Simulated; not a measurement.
# C2H6Si: vertical energies of changing the electron count

Wanted for C2H6Si: vertical energies of changing the electron count.

Program: an electronic-structure code through its Python package. Level of theory: MP2/aug-cc-pVDZ. These are calculated values, not measurements.

### 1 Starting point

Bond lengths: C1–C2 1.297 Å, C2–Si3 1.815 Å, C1–H4 1.052 Å, C1–H5 1.143 Å, C2–H6 1.100 Å, Si3–H7 1.545 Å, Si3–H8 1.455 Å, Si3–H9 1.516 Å. Angles: C1–C2–Si3 124.1°, C1–C2–H6 120.9°, Si3–C2–H6 114.9°, C2–C1–H4 126.2°, C2–C1–H5 120.1°, H4–C1–H5 113.6°, C2–Si3–H7 109.1°, C2–Si3–H8 111.9°, C2–Si3–H9 110.1°, H7–Si3–H8 106.8°, H7–Si3–H9 106.3°, H8–Si3–H9 112.5°.

The script holds or builds the structure itself.

### 2 Script

The input, ip_c2h6si.py:

```python
"""Vertical ionisation energy and electron affinity of C2H6Si."""

import dft as az


def energy_of(molecule, charge=0, unpaired=0):
    calc = (
        molecule.calculation()
        .basis(gaussian="aug-cc-pVDZ")
        .correlation("mp2")
    )
    if charge:
        calc = calc.charge(charge)
    if unpaired:
        calc = calc.spin("collinear", total=unpaired)
    report = calc.run().report
    if report["published_state_doubts"]:
        print("  doubts:", report["published_state_doubts"])
    return report["free_energy_ev"]

mol = (
    az.Crystal.molecule()
    .atom("C", (-0.7026, 0.8364, -1.0511))
    .atom("C", (-0.0918, 0.6664, 0.0808))
    .atom("Si", (0.5143, -0.936, 0.6805))
    .atom("H", (-0.9072, 0.0918, -1.7653))
    .atom("H", (-1.0825, 1.873, -1.3486))
    .atom("H", (0.1168, 1.5182, 0.7442))
    .atom("H", (2.0453, -0.8573, 0.8708))
    .atom("H", (0.2645, -2.0039, -0.2758))
    .atom("H", (-0.0683, -1.235, 2.0474))
)

# delta-SCF style differences, no relaxation
parent = energy_of(mol, 0, 0)
cation = energy_of(mol, 1, 1)
print(f"E(N)   = {parent:.5f} eV")
print(f"E(N-1) = {cation:.5f} eV  (1 unpaired)")
print(f"vertical ionisation energy {cation - parent:.3f} eV")
anion = energy_of(mol, -1, 1)
print(f"E(N+1) = {anion:.5f} eV  (1 unpaired)")
print(f"vertical electron affinity {parent - anion:.3f} eV" + ("" if anion < parent else " (unbound in this basis)"))
print(f"fundamental gap IP - EA = {cation + anion - 2 * parent:.3f} eV")
```

### 3 What the engine is handed

The package turns the script's settings into the engine's input (first run):

```yaml
crystal:
  periodic: [false, false, false]
  atoms:
    - { symbol: C, position_ang: [-0.7026, 0.8364, -1.0511] }
    - { symbol: C, position_ang: [-0.0918, 0.6664, 0.0808] }
    - { symbol: Si, position_ang: [0.5143, -0.936, 0.6805] }
    - { symbol: H, position_ang: [-0.9072, 0.0918, -1.7653] }
    - { symbol: H, position_ang: [-1.0825, 1.873, -1.3486] }
    - { symbol: H, position_ang: [0.1168, 1.5182, 0.7442] }
    - { symbol: H, position_ang: [2.0453, -0.8573, 0.8708] }
    - { symbol: H, position_ang: [0.2645, -2.0039, -0.2758] }
    - { symbol: H, position_ang: [-0.0683, -1.235, 2.0474] }
basis:
  gaussian:
    orbitals: aug-cc-pVDZ
correlation:
  method: mp2
```

### 4 Running it

Launch:

```
python ip_c2h6si.py
```

Output:

```text
E(N)   = -10027.85463 eV
E(N-1) = -10017.17209 eV  (1 unpaired)
vertical ionisation energy 10.683 eV
E(N+1) = -10027.11467 eV  (1 unpaired)
vertical electron affinity -0.740 eV (unbound in this basis)
fundamental gap IP - EA = 11.422 eV
```

It took 34 s on 1 thread of INTEL XEON PLATINUM 8581C at 2.30GHz (Emerald Rapids), shared host; peak memory 0.36 GiB.

### 5 Inputs of later runs

The engine's inputs for the other runs:

Run 2, against run 1:

```diff
@@ -15,0 +16,4 @@
+magnetization:
+  spin_polarized: true
+  initial_magnetization: 1.0
+total_charge: 1.0
```

Run 3, against run 1:

```diff
@@ -15,0 +16,4 @@
+magnetization:
+  spin_polarized: true
+  initial_magnetization: 1.0
+total_charge: -1.0
```

### 6 The runs side by side

One row for each of the 3 runs:

```
run             system  unpaired or total moment  energy (eV)  <S²>  iterations in all  CPU time (s)
  1             C2H6Si                   not set  -10027.8546  0.00                 11           1.7
  2  C2H6Si, charge +1                         1  -10017.1721  0.76                 26           4.2
  3  C2H6Si, charge -1                         1  -10027.1147  0.75                228            28
```

Totals carry meaning only in balanced differences at one level of theory.

### 7 Summary of results

| quantity | value |
| --- | --- |
| vertical ionisation energy | 10.683 eV |
| vertical electron affinity | -0.740 eV |
| runs compared | 3 |

What this shows: The ionisation energy is a difference of two total energies at the neutral geometry. The added electron isn't bound in this basis, so the negative affinity reflects the basis as much as the molecule. At this unrelaxed geometry removing an electron costs 10.68 eV and an added one is unbound in this basis (by 0.74 eV). What to keep in mind:
- The geometry is a force-field or estimated start, not a minimum of this method, and the basis set is short of its limit. All parts are taken at fixed geometry, without zero-point energy. At an unrelaxed start these energies can be a whole eV from those at the minimum, and a small affinity can change sign.
- A negative electron affinity means that the anion is unbound here; its size hangs on the basis and tends to about zero as the basis grows, and so does its part in any gap built on it.
